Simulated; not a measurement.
Abstraction of F: C2HF + SiH3 → C2H + SiH3F

Species: C2HF (fluoroacetylene) `C#CF`, singlet; SiH3 (silyl radical) `[SiH3]`, doublet; C2H `[C]#C`, doublet; SiH3F `F[SiH3]`, singlet. A radical takes F: the energy is the difference in strength between the C–F bond broken and the Si–F bond made.

Shapes, held fixed at every level: PBE0-D4/def2-TZVP. Programs: an electronic-structure code. The zero-point and thermal change to 298 K, harmonic and unscaled (PBE0-D4/def2-TZVP), is +0.6 kJ/mol.

```csv
level,kind,ΔH(298 K) (kJ/mol),core time (sum over the molecules)
HF/def2-TZVPP,Hartree–Fock,-138.3,–
PBE-D4/def2-TZVPP,GGA,-37.1,9.3 s
r2SCAN-D4/def2-TZVPP,meta-GGA,-68.5,17 s
B3LYP-D4/def2-TZVPP,global hybrid,-64.1,9.3 s
PBE0-D4/def2-TZVPP,global hybrid,-50.2,17 s
r2SCAN0-D4/def2-TZVPP,global hybrid,-74.2,14 s
wB97M-V/def2-TZVPP,range-separated hybrid,-68.0,36 s
B2PLYP/def2-TZVPP,double hybrid,-73.4,19 s
```

B2PLYP/def2-TZVPP gives ΔH(298 K) = -73.4 kJ/mol; the levels span -138.3 to -37.1. The median of the levels is -68.3. No measured value is set beside it here. Spin contamination: C2H (⟨S²⟩ up to 1.11). Open shells run unrestricted unless RO is named. Core time is wall time times threads, on shared x86 and Arm servers, and rough.

Timing: 36 timed runs behind this (inputs of 3 to 5 atoms) took 0.55 to 20 s of wall time each (median 1.7 s), on 2 threads of AMD EPYC 7R13 (where recorded). Some hosts were shared with other jobs. The program was a development build.
